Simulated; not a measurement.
in.yaml

```yaml
crystal:
  periodic: [false, false, false]
  atoms:
    - {symbol: S, position_ang: [0.000000, 0.000000, 0.000000]}
    - {symbol: Be, position_ang: [0.000000, 0.000000, 2.069000]}
basis:
  gaussian: {orbitals: cc-pVDZ}
total_charge: 1
magnetization: {spin_polarized: true, initial_magnetization: 1}
hamiltonian: {xc: {name: PBE0}}
output: {forces: true, orbitals: {seedname: orbitals}}
```

```sh
$ dft run in.yaml --threads 1 --pin off --events-out ev --progress --plain --max-ram 2393MiB
```

The program prints:

```
322 factors; integrals over basis functions are off by at most 7.2e-4 eV
mean field evaluation 1: about -11216.8896 eV, gradient 2.3e1 eV
mean field evaluation 2: about -11187.9422 eV, gradient 5.1e1 eV
mean field evaluation 4: about -11221.3526 eV, gradient 2.8e0 eV
mean field evaluation 8: about -11221.5001 eV, gradient 2.4e-1 eV
mean field evaluation 16: about -11221.5010 eV, gradient 1.1e-4 eV
mean field -11221.50097072 eV, -412.3825544674 hartree, gradient 1.9e-5 eV, S^2 0.757023; 1 other end points of the search recorded, 0 dependent functions left out
the calculation of the forces begins
reference -11221.50099519 eV, -412.3825553668 hartree; 10, 9 occupied and 22, 23 virtual orbitals, 322 factors
Total energy: -11221.50099519 eV, -412.3825553668 hartree
Atom 0 at     0.000000     0.000000     0.000000 Å, force    -0.000000     0.000000     2.670494 eV/Å
Atom 1 at     0.000000     0.000000     2.069000 Å, force     0.000000    -0.000000    -2.670494 eV/Å
Dipole moment:     0.000000     0.000000     1.779957 e Å
```

Forces (eV/Å):
```
S    0.000  0.000  2.670
Be   0.000  0.000 -2.670
```

Ran on 1 thread of Arm Neoverse V2, shared host: 0.96 s wall, 0.08 GiB peak host memory.
